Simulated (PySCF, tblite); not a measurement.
# CH3N2O2P: diradical character, part 2 of 3

tblite 0.8.0 and PySCF 2.14.0. Atoms count from 0.

### 8 Diradical character: BP86/def2-SVP, geometry of multiplicity 3

What the job is given:

```
{"job": {"kind": "bs", "xc": "BP86", "basis": "def2-SVP", "rks": true, "grid": 1}, "charge": 0, "high_spin_multiplicity": 3}
O     -1.915577    -0.556217    -0.375087
N     -0.712636    -0.859492    -0.181550
C      0.271053     0.071752     0.045276
P      1.967830    -0.272891     0.320726
N     -0.196864     1.354332     0.039672
O      0.515089     2.363643     0.225157
H     -0.432083    -1.846836    -0.189156
H      1.740841    -1.686173     0.197318
H     -1.210529     1.443870    -0.132713
```

With the program's defaults for keys left out, this is: BP86/def2-SVP high-spin, broken-symmetry and restricted single points, gas phase.

Standard output:

```text
high-spin state, multiplicity 3
final grid: 39608 points
cycle   1  E = -640.7670842858  dE = -6.391e-02  |g| = 9.682e-02  |ddm| = 7.456e-01
cycle   2  E = -640.7556696787  dE =  1.141e-02  |g| = 1.879e-01  |ddm| = 3.078e-01
cycle   3  E = -640.7722149706  dE = -1.655e-02  |g| = 6.051e-02  |ddm| = 2.171e-01
cycle   4  E = -640.7735388125  dE = -1.324e-03  |g| = 2.067e-02  |ddm| = 6.488e-02
cycle   5  E = -640.7736754550  dE = -1.366e-04  |g| = 1.311e-02  |ddm| = 3.971e-02
cycle   6  E = -640.7737756204  dE = -1.002e-04  |g| = 6.229e-03  |ddm| = 2.414e-02
cycle   7  E = -640.7737937915  dE = -1.817e-05  |g| = 2.243e-03  |ddm| = 8.231e-03
cycle   8  E = -640.7737956447  dE = -1.853e-06  |g| = 9.830e-04  |ddm| = 3.132e-03
cycle   9  E = -640.7737961664  dE = -5.217e-07  |g| = 3.228e-04  |ddm| = 1.552e-03
cycle  10  E = -640.7737962210  dE = -5.463e-08  |g| = 7.976e-05  |ddm| = 4.685e-04
cycle  11  E = -640.7737962244  dE = -3.338e-09  |g| = 4.204e-05  |ddm| = 1.420e-04
converged SCF energy = -640.7737962244

broken-symmetry state, M_S = 0, start: spins of the second site flipped
final grid: 39608 points
cycle   1  E = -640.7290286431  dE =  3.192e-02  |g| = 1.956e-01  |ddm| = 6.800e-01
cycle   2  E = -640.1435835620  dE =  5.854e-01  |g| = 8.711e-01  |ddm| = 1.642e+00
cycle   3  E = -640.6262545050  dE = -4.827e-01  |g| = 3.657e-01  |ddm| = 8.551e-01
cycle   4  E = -640.7644473132  dE = -1.382e-01  |g| = 6.934e-02  |ddm| = 8.221e-01
cycle   5  E = -640.7636413431  dE =  8.060e-04  |g| = 7.640e-02  |ddm| = 1.984e-01
cycle   6  E = -640.7665601420  dE = -2.919e-03  |g| = 3.117e-02  |ddm| = 1.458e-01
cycle   7  E = -640.7671133880  dE = -5.532e-04  |g| = 1.466e-02  |ddm| = 5.592e-02
cycle   8  E = -640.7672946708  dE = -1.813e-04  |g| = 9.154e-03  |ddm| = 3.518e-02
cycle   9  E = -640.7673717924  dE = -7.712e-05  |g| = 4.955e-03  |ddm| = 2.670e-02
cycle  10  E = -640.7674350195  dE = -6.323e-05  |g| = 4.468e-03  |ddm| = 4.841e-02
cycle  11  E = -640.7674537766  dE = -1.876e-05  |g| = 3.188e-03  |ddm| = 1.918e-02
cycle  12  E = -640.7674687365  dE = -1.496e-05  |g| = 2.626e-03  |ddm| = 2.025e-02
cycle  13  E = -640.7674795074  dE = -1.077e-05  |g| = 1.694e-03  |ddm| = 4.366e-02
cycle  14  E = -640.7674818260  dE = -2.319e-06  |g| = 6.850e-04  |ddm| = 4.975e-03
cycle  15  E = -640.7674812852  dE =  5.408e-07  |g| = 8.598e-04  |ddm| = 3.042e-03
cycle  16  E = -640.7674819022  dE = -6.170e-07  |g| = 6.031e-04  |ddm| = 3.627e-03
cycle  17  E = -640.7674819776  dE = -7.541e-08  |g| = 2.472e-04  |ddm| = 5.906e-03
cycle  18  E = -640.7674821058  dE = -1.282e-07  |g| = 9.197e-05  |ddm| = 3.267e-03
cycle  19  E = -640.7674821121  dE = -6.348e-09  |g| = 6.251e-05  |ddm| = 1.194e-03
converged SCF energy = -640.7674821121

<S^2> high spin = 2.0142, broken symmetry = 0.9512
E(HS) - E(BS) = -1385.79 cm-1
J_noodleman = 1385.79 cm-1
J_unprojected = 692.89 cm-1
J_yamaguchi = 1303.60 cm-1

restricted closed-shell singlet
final grid: 39608 points
cycle   1  E = -639.8834575674  dE =  8.071e-01  |g| = 1.530e+00  |ddm| = 2.709e+00
cycle   2  E = -617.4841722844  dE =  2.240e+01  |g| = 7.572e+00  |ddm| = 3.378e+01
cycle   3  E = -639.0688227704  dE = -2.158e+01  |g| = 2.455e+00  |ddm| = 3.329e+01
cycle   4  E = -639.8847277770  dE = -8.159e-01  |g| = 1.693e+00  |ddm| = 3.662e+00
cycle   5  E = -640.4730909726  dE = -5.884e-01  |g| = 9.196e-01  |ddm| = 2.318e+00
cycle   6  E = -640.4795943902  dE = -6.503e-03  |g| = 8.724e-01  |ddm| = 2.323e+00
cycle   7  E = -640.6481293580  dE = -1.685e-01  |g| = 5.103e-01  |ddm| = 2.251e+00
cycle   8  E = -640.6363374216  dE =  1.179e-02  |g| = 5.603e-01  |ddm| = 1.892e+00
cycle   9  E = -640.5272346171  dE =  1.091e-01  |g| = 6.661e-01  |ddm| = 2.281e+00
cycle  10  E = -640.6891466684  dE = -1.619e-01  |g| = 4.006e-01  |ddm| = 2.395e+00
cycle  11  E = -640.5591997841  dE =  1.299e-01  |g| = 5.913e-01  |ddm| = 2.190e+00
cycle  12  E = -640.6541198345  dE = -9.492e-02  |g| = 4.983e-01  |ddm| = 2.256e+00
cycle  13  E = -640.5737057094  dE =  8.041e-02  |g| = 6.026e-01  |ddm| = 2.384e+00
cycle  14  E = -640.6700958092  dE = -9.639e-02  |g| = 4.488e-01  |ddm| = 2.382e+00
cycle  15  E = -640.5864466984  dE =  8.365e-02  |g| = 6.093e-01  |ddm| = 2.346e+00
cycle  16  E = -640.5783232100  dE =  8.123e-03  |g| = 6.105e-01  |ddm| = 1.563e-01
cycle  17  E = -640.5713368925  dE =  6.986e-03  |g| = 6.102e-01  |ddm| = 1.791e-01
cycle  18  E = -640.5642564789  dE =  7.080e-03  |g| = 5.966e-01  |ddm| = 3.411e-01
cycle  19  E = -640.5957150908  dE = -3.146e-02  |g| = 6.590e-01  |ddm| = 1.439e+00
cycle  20  E = -640.5884572809  dE =  7.258e-03  |g| = 6.108e-01  |ddm| = 7.812e-01
cycle  21  E = -640.6800008748  dE = -9.154e-02  |g| = 4.312e-01  |ddm| = 1.468e+00
cycle  22  E = -640.6340475693  dE =  4.595e-02  |g| = 5.494e-01  |ddm| = 9.318e-01
cycle  23  E = -640.2926782301  dE =  3.414e-01  |g| = 1.210e+00  |ddm| = 2.331e+00
cycle  24  E = -640.5783425276  dE = -2.857e-01  |g| = 6.803e-01  |ddm| = 6.408e-01
cycle  25  E = -640.7112137289  dE = -1.329e-01  |g| = 2.880e-01  |ddm| = 1.402e+00
cycle  26  E = -640.5557960766  dE =  1.554e-01  |g| = 6.114e-01  |ddm| = 2.325e+00
cycle  27  E = -640.5895189562  dE = -3.372e-02  |g| = 5.957e-01  |ddm| = 1.732e+00
cycle  28  E = -640.5724864698  dE =  1.703e-02  |g| = 5.578e-01  |ddm| = 1.049e+00
cycle  29  E = -640.5949552980  dE = -2.247e-02  |g| = 5.947e-01  |ddm| = 1.168e+00
cycle  30  E = -640.5916024581  dE =  3.353e-03  |g| = 5.957e-01  |ddm| = 7.194e-02
cycle  31  E = -640.5926617641  dE = -1.059e-03  |g| = 5.908e-01  |ddm| = 2.445e-02
cycle  32  E = -640.6450752022  dE = -5.241e-02  |g| = 5.168e-01  |ddm| = 2.361e+00
cycle  33  E = -640.6646708559  dE = -1.960e-02  |g| = 4.666e-01  |ddm| = 2.351e-01
cycle  34  E = -640.6660498072  dE = -1.379e-03  |g| = 4.604e-01  |ddm| = 1.654e-02
cycle  35  E = -640.6125734205  dE =  5.348e-02  |g| = 5.884e-01  |ddm| = 8.442e-01
SCF not converged, last energy = -640.6125734205
restart with level shift 0.3
final grid: 39608 points
cycle   1  E = -640.7137505781  dE = -2.318e-02  |g| = 3.604e-01  |ddm| = 9.718e-01
cycle   2  E = -640.7195852552  dE = -5.835e-03  |g| = 3.295e-01  |ddm| = 6.973e-01
cycle   3  E = -640.7401090221  dE = -2.052e-02  |g| = 9.796e-02  |ddm| = 2.017e-01
cycle   4  E = -640.7430726699  dE = -2.964e-03  |g| = 2.717e-02  |ddm| = 9.623e-02
cycle   5  E = -640.7434807570  dE = -4.081e-04  |g| = 1.071e-02  |ddm| = 4.573e-02
cycle   6  E = -640.7435761078  dE = -9.535e-05  |g| = 5.204e-03  |ddm| = 2.189e-02
cycle   7  E = -640.7436183659  dE = -4.226e-05  |g| = 4.613e-03  |ddm| = 1.560e-02
cycle   8  E = -640.7436516700  dE = -3.330e-05  |g| = 3.163e-03  |ddm| = 1.205e-02
cycle   9  E = -640.7436782665  dE = -2.660e-05  |g| = 3.006e-03  |ddm| = 1.054e-02
cycle  10  E = -640.7437040646  dE = -2.580e-05  |g| = 3.101e-03  |ddm| = 1.077e-02
...
cycle  60  E = -640.7439994269  dE =  2.742e-05  |g| = 1.291e-02  |ddm| = 4.605e-03
cycle  61  E = -640.7440273107  dE = -2.788e-05  |g| = 7.901e-03  |ddm| = 4.954e-03
cycle  62  E = -640.7440430563  dE = -1.575e-05  |g| = 4.207e-03  |ddm| = 4.874e-03
cycle  63  E = -640.7440491958  dE = -6.140e-06  |g| = 2.606e-03  |ddm| = 3.707e-03
cycle  64  E = -640.7440530196  dE = -3.824e-06  |g| = 1.547e-03  |ddm| = 3.527e-03
cycle  65  E = -640.7440473213  dE =  5.698e-06  |g| = 5.210e-03  |ddm| = 4.503e-03
cycle  66  E = -640.7440436380  dE =  3.683e-06  |g| = 6.472e-03  |ddm| = 2.062e-03
cycle  67  E = -640.7440448503  dE = -1.212e-06  |g| = 6.238e-03  |ddm| = 1.446e-03
cycle  68  E = -640.7440348789  dE =  9.971e-06  |g| = 8.754e-03  |ddm| = 2.462e-03
cycle  69  E = -640.7440295550  dE =  5.324e-06  |g| = 9.628e-03  |ddm| = 1.381e-03
cycle  70  E = -640.7440339692  dE = -4.414e-06  |g| = 8.687e-03  |ddm| = 1.178e-03
SCF not converged, last energy = -640.7440339692
```

Run time: 40 s. Hardware: 1 thread of Arm Neoverse V2, shared host; peak memory 0.42 GiB.

The closed-shell SCF did not converge, so its energy is left aside; the high-spin and broken-symmetry states did.

From this job:

```csv
quantity,value
J (Yamaguchi),1304 cm⁻¹
"low less high spin, projected",7.5 kcal/mol
```

### 9 Diradical character: TPSS/def2-SVP, geometry of multiplicity 3

The job, as its differences from that of step 8:

```diff
@@ -1,2 +1,2 @@
-{"job": {"kind": "bs", "xc": "BP86", "basis": "def2-SVP", "rks": true, "grid": 1}, "charge": 0, "high_spin_multiplicity": 3}
+{"job": {"kind": "bs", "xc": "TPSS", "basis": "def2-SVP", "rks": true, "grid": 2}, "charge": 0, "high_spin_multiplicity": 3}
 O     -1.915577    -0.556217    -0.375087
```

Method: TPSS/def2-SVP high-spin, broken-symmetry and restricted single points, gas phase.

Standard output:

```text
high-spin state, multiplicity 3
final grid: 83656 points
cycle   1  E = -640.7847721488  dE = -5.292e-02  |g| = 8.571e-02  |ddm| = 6.527e-01
cycle   2  E = -640.7802656722  dE =  4.506e-03  |g| = 1.409e-01  |ddm| = 2.440e-01
cycle   3  E = -640.7893016130  dE = -9.036e-03  |g| = 5.127e-02  |ddm| = 1.688e-01
cycle   4  E = -640.7903002243  dE = -9.986e-04  |g| = 1.918e-02  |ddm| = 5.544e-02
cycle   5  E = -640.7904030529  dE = -1.028e-04  |g| = 1.363e-02  |ddm| = 4.089e-02
cycle   6  E = -640.7905326679  dE = -1.296e-04  |g| = 3.644e-03  |ddm| = 2.395e-02
cycle   7  E = -640.7905375425  dE = -4.875e-06  |g| = 2.416e-03  |ddm| = 6.451e-03
cycle   8  E = -640.7905401600  dE = -2.618e-06  |g| = 9.319e-04  |ddm| = 3.035e-03
cycle   9  E = -640.7905405666  dE = -4.066e-07  |g| = 3.356e-04  |ddm| = 1.398e-03
cycle  10  E = -640.7905406208  dE = -5.419e-08  |g| = 1.294e-04  |ddm| = 5.010e-04
cycle  11  E = -640.7905406291  dE = -8.273e-09  |g| = 6.069e-05  |ddm| = 1.916e-04
converged SCF energy = -640.7905406291

broken-symmetry state, M_S = 0, start: spins of the second site flipped
final grid: 83656 points
cycle   1  E = -640.7512409223  dE =  2.322e-02  |g| = 1.779e-01  |ddm| = 6.166e-01
cycle   2  E = -640.2381460332  dE =  5.131e-01  |g| = 7.974e-01  |ddm| = 1.562e+00
cycle   3  E = -640.7268876918  dE = -4.887e-01  |g| = 2.369e-01  |ddm| = 1.005e+00
cycle   4  E = -640.7808622462  dE = -5.397e-02  |g| = 5.620e-02  |ddm| = 5.253e-01
cycle   5  E = -640.7823321507  dE = -1.470e-03  |g| = 2.014e-02  |ddm| = 7.438e-02
cycle   6  E = -640.7825191179  dE = -1.870e-04  |g| = 1.380e-02  |ddm| = 5.099e-02
cycle   7  E = -640.7826778029  dE = -1.587e-04  |g| = 7.166e-03  |ddm| = 2.604e-02
cycle   8  E = -640.7827652920  dE = -8.749e-05  |g| = 4.410e-03  |ddm| = 3.566e-02
cycle   9  E = -640.7827998787  dE = -3.459e-05  |g| = 3.713e-03  |ddm| = 1.910e-02
cycle  10  E = -640.7828432844  dE = -4.341e-05  |g| = 2.848e-03  |ddm| = 3.429e-02
cycle  11  E = -640.7828734321  dE = -3.015e-05  |g| = 3.162e-03  |ddm| = 5.037e-02
cycle  12  E = -640.7828808868  dE = -7.455e-06  |g| = 1.917e-03  |ddm| = 1.112e-02
cycle  13  E = -640.7828839505  dE = -3.064e-06  |g| = 9.908e-04  |ddm| = 5.585e-03
cycle  14  E = -640.7828842290  dE = -2.785e-07  |g| = 9.096e-04  |ddm| = 9.058e-03
cycle  15  E = -640.7828845572  dE = -3.283e-07  |g| = 4.862e-04  |ddm| = 5.957e-03
cycle  16  E = -640.7828847692  dE = -2.120e-07  |g| = 1.315e-04  |ddm| = 1.422e-03
cycle  17  E = -640.7828847784  dE = -9.194e-09  |g| = 6.010e-05  |ddm| = 1.842e-04
converged SCF energy = -640.7828847784

<S^2> high spin = 2.0225, broken symmetry = 0.9575
E(HS) - E(BS) = -1680.27 cm-1
J_noodleman = 1680.27 cm-1
J_unprojected = 840.13 cm-1
J_yamaguchi = 1577.61 cm-1

restricted closed-shell singlet
final grid: 83656 points
cycle   1  E = -639.9484940848  dE =  7.578e-01  |g| = 1.467e+00  |ddm| = 2.657e+00
cycle   2  E = -625.2428740857  dE =  1.471e+01  |g| = 6.690e+00  |ddm| = 1.817e+01
cycle   3  E = -639.7127741358  dE = -1.447e+01  |g| = 1.881e+00  |ddm| = 1.755e+01
cycle   4  E = -640.2322784029  dE = -5.195e-01  |g| = 1.334e+00  |ddm| = 2.474e+00
cycle   5  E = -640.4689627936  dE = -2.367e-01  |g| = 9.445e-01  |ddm| = 2.011e+00
cycle   6  E = -640.5795568057  dE = -1.106e-01  |g| = 7.365e-01  |ddm| = 1.982e+00
cycle   7  E = -640.5453500084  dE =  3.421e-02  |g| = 7.227e-01  |ddm| = 2.420e+00
cycle   8  E = -640.6674612591  dE = -1.221e-01  |g| = 5.205e-01  |ddm| = 2.372e+00
cycle   9  E = -640.6449708839  dE =  2.249e-02  |g| = 5.444e-01  |ddm| = 2.028e+00
cycle  10  E = -640.5158447814  dE =  1.291e-01  |g| = 6.829e-01  |ddm| = 2.070e+00
cycle  11  E = -640.7116764410  dE = -1.958e-01  |g| = 3.406e-01  |ddm| = 2.374e+00
cycle  12  E = -640.5642711856  dE =  1.474e-01  |g| = 5.914e-01  |ddm| = 2.383e+00
cycle  13  E = -640.7185750478  dE = -1.543e-01  |g| = 3.020e-01  |ddm| = 2.374e+00
cycle  14  E = -640.7217167932  dE = -3.142e-03  |g| = 2.936e-01  |ddm| = 8.808e-02
cycle  15  E = -640.7222741811  dE = -5.574e-04  |g| = 2.935e-01  |ddm| = 2.957e-02
cycle  16  E = -640.7203740179  dE =  1.900e-03  |g| = 3.023e-01  |ddm| = 1.624e-01
cycle  17  E = -640.7196111916  dE =  7.628e-04  |g| = 3.028e-01  |ddm| = 3.133e-02
cycle  18  E = -640.6056467757  dE =  1.140e-01  |g| = 6.022e-01  |ddm| = 2.046e+00
cycle  19  E = -640.6558997638  dE = -5.025e-02  |g| = 5.368e-01  |ddm| = 2.382e+00
cycle  20  E = -640.7326035042  dE = -7.670e-02  |g| = 2.440e-01  |ddm| = 1.191e+00
cycle  21  E = -640.5050064720  dE =  2.276e-01  |g| = 7.120e-01  |ddm| = 2.342e+00
cycle  22  E = -640.5657087394  dE = -6.070e-02  |g| = 5.965e-01  |ddm| = 1.918e-01
cycle  23  E = -640.5768835789  dE = -1.117e-02  |g| = 5.788e-01  |ddm| = 3.780e-01
cycle  24  E = -640.7264061680  dE = -1.495e-01  |g| = 2.665e-01  |ddm| = 2.375e+00
cycle  25  E = -640.7236129580  dE =  2.793e-03  |g| = 2.929e-01  |ddm| = 2.139e-01
cycle  26  E = -640.7172117493  dE =  6.401e-03  |g| = 3.089e-01  |ddm| = 1.126e-01
cycle  27  E = -640.7035100340  dE =  1.370e-02  |g| = 3.679e-01  |ddm| = 1.395e-01
cycle  28  E = -640.5478664806  dE =  1.556e-01  |g| = 6.334e-01  |ddm| = 2.347e+00
cycle  29  E = -640.5320327698  dE =  1.583e-02  |g| = 6.716e-01  |ddm| = 1.058e-01
cycle  30  E = -640.4788300505  dE =  5.320e-02  |g| = 7.484e-01  |ddm| = 2.077e-01
cycle  31  E = -640.4905993440  dE = -1.177e-02  |g| = 7.288e-01  |ddm| = 6.651e-02
cycle  32  E = -640.5269615503  dE = -3.636e-02  |g| = 6.706e-01  |ddm| = 1.392e-01
cycle  33  E = -640.5981167507  dE = -7.116e-02  |g| = 6.590e-01  |ddm| = 1.607e+00
cycle  34  E = -640.5941732034  dE =  3.944e-03  |g| = 6.219e-01  |ddm| = 2.347e+00
cycle  35  E = -640.7189868551  dE = -1.248e-01  |g| = 3.217e-01  |ddm| = 2.152e+00
SCF not converged, last energy = -640.7189868551
restart with level shift 0.3
final grid: 83656 points
cycle   1  E = -640.7314105005  dE = -2.508e-02  |g| = 3.279e-01  |ddm| = 9.268e-01
cycle   2  E = -640.7389714144  dE = -7.561e-03  |g| = 2.769e-01  |ddm| = 6.135e-01
cycle   3  E = -640.7536464197  dE = -1.468e-02  |g| = 7.871e-02  |ddm| = 1.724e-01
cycle   4  E = -640.7556626343  dE = -2.016e-03  |g| = 2.133e-02  |ddm| = 8.134e-02
cycle   5  E = -640.7559363885  dE = -2.738e-04  |g| = 9.412e-03  |ddm| = 3.805e-02
cycle   6  E = -640.7560097452  dE = -7.336e-05  |g| = 4.845e-03  |ddm| = 1.959e-02
cycle   7  E = -640.7560436723  dE = -3.393e-05  |g| = 3.993e-03  |ddm| = 1.349e-02
cycle   8  E = -640.7560695148  dE = -2.584e-05  |g| = 3.207e-03  |ddm| = 1.117e-02
cycle   9  E = -640.7560916710  dE = -2.216e-05  |g| = 2.909e-03  |ddm| = 9.818e-03
cycle  10  E = -640.7561116912  dE = -2.002e-05  |g| = 2.566e-03  |ddm| = 9.173e-03
...
cycle  60  E = -640.7563185177  dE =  2.379e-05  |g| = 1.118e-02  |ddm| = 5.513e-03
cycle  61  E = -640.7563042219  dE =  1.430e-05  |g| = 1.317e-02  |ddm| = 2.742e-03
cycle  62  E = -640.7562991950  dE =  5.027e-06  |g| = 1.369e-02  |ddm| = 1.521e-03
cycle  63  E = -640.7563120521  dE = -1.286e-05  |g| = 1.188e-02  |ddm| = 2.267e-03
cycle  64  E = -640.7563394514  dE = -2.740e-05  |g| = 7.308e-03  |ddm| = 5.300e-03
cycle  65  E = -640.7563452612  dE = -5.810e-06  |g| = 6.763e-03  |ddm| = 3.015e-03
cycle  66  E = -640.7563416183  dE =  3.643e-06  |g| = 8.167e-03  |ddm| = 2.583e-03
cycle  67  E = -640.7563495021  dE = -7.884e-06  |g| = 6.698e-03  |ddm| = 2.632e-03
cycle  68  E = -640.7563554962  dE = -5.994e-06  |g| = 5.652e-03  |ddm| = 2.692e-03
cycle  69  E = -640.7563585219  dE = -3.026e-06  |g| = 5.421e-03  |ddm| = 2.446e-03
cycle  70  E = -640.7563537428  dE =  4.779e-06  |g| = 7.218e-03  |ddm| = 2.560e-03
SCF not converged, last energy = -640.7563537428
```

It took 80 s on 1 thread of Arm Neoverse V2, shared host; peak memory 0.48 GiB.

The closed-shell SCF did not converge, so its energy is left aside; the high-spin and broken-symmetry states did.

Key values:

```csv
quantity,value
J (Yamaguchi),1578 cm⁻¹
"low less high spin, projected",9.1 kcal/mol
```

### 10 Diradical character: CASSCF and SC-NEVPT2/def2-SVP, X2C (4,4), geometry of multiplicity 3

The job, as its differences from that of step 9:

```diff
@@ -1,2 +1,2 @@
-{"job": {"kind": "bs", "xc": "TPSS", "basis": "def2-SVP", "rks": true, "grid": 2}, "charge": 0, "high_spin_multiplicity": 3}
+{"job": {"kind": "cas", "basis": "def2-SVP", "active": "natural", "max": 8, "xc": "HF", "x2c": true}, "charge": 0, "high_spin_multiplicity": 3}
 O     -1.915577    -0.556217    -0.375087
```

With the program's defaults for keys left out, this is: CASSCF and SC-NEVPT2/def2-SVP spin states, scalar X2C, gas phase.

Standard output:

```text
start orbitals: natural orbitals of the high-spin HF determinant (converged)
active space: 4 electrons in 4 orbitals, 25 closed; orbitals optimised for multiplicities 3 1
macro   0  E = -639.3582687253  dE =  0.000e+00  |g| = 7.949e-02
macro   1  E = -639.3596127938  dE = -1.344e-03  |g| = 2.969e-02
macro   2  E = -639.3600189812  dE = -4.062e-04  |g| = 1.947e-02
macro   3  E = -639.3601824251  dE = -1.634e-04  |g| = 1.598e-02
macro   4  E = -639.3602907122  dE = -1.083e-04  |g| = 8.145e-03
macro   5  E = -639.3603161762  dE = -2.546e-05  |g| = 4.821e-03
macro   6  E = -639.3603233675  dE = -7.191e-06  |g| = 2.097e-03
macro   7  E = -639.3603254273  dE = -2.060e-06  |g| = 1.523e-03
macro   8  E = -639.3603266160  dE = -1.189e-06  |g| = 8.842e-04
macro   9  E = -639.3603270704  dE = -4.543e-07  |g| = 6.294e-04
macro  10  E = -639.3603272301  dE = -1.597e-07  |g| = 3.529e-04
macro  11  E = -639.3603272616  dE = -3.152e-08  |g| = 1.422e-04
CASSCF converged, mean energy = -639.3603272616
2S+1 = 3  root 0  E(CAS) = -639.36681380  E(NEVPT2) = -640.26621300  occupations 1.871 1.001 1.000 0.128
2S+1 = 3  root 1  E(CAS) = -639.26773730  E(NEVPT2) = -640.16575289  occupations 1.322 1.200 0.993 0.484
2S+1 = 1  root 0  E(CAS) = -639.35384073  E(NEVPT2) = -640.24962683  occupations 1.896 1.088 0.918 0.098
2S+1 = 1  root 1  E(CAS) = -639.31652208  E(NEVPT2) = -640.22935726  occupations 1.775 1.048 0.961 0.216
2S+1 = 1  root 2  E(CAS) = -639.12959531  E(NEVPT2) = -640.16280328  occupations 1.498 1.310 1.084 0.108
D(spin-spin) = -0.0200 cm-1, E/D = 0.101
D(spin-orbit) = 0.0000 cm-1, D(total) = -0.0200 cm-1, E/D = 0.101
```

Wall time 3.7 s (1 thread of Arm Neoverse V2, shared host); peak memory 0.48 GiB.

In short:

```csv
quantity,value
J (CASSCF),1424 cm⁻¹
J (NEVPT2),1820 cm⁻¹
low less high spin (NEVPT2),10.4 kcal/mol
diradical index y0,0.92
zero-field D,-0.020 cm⁻¹
```

(Continued in part 3 of 3.)
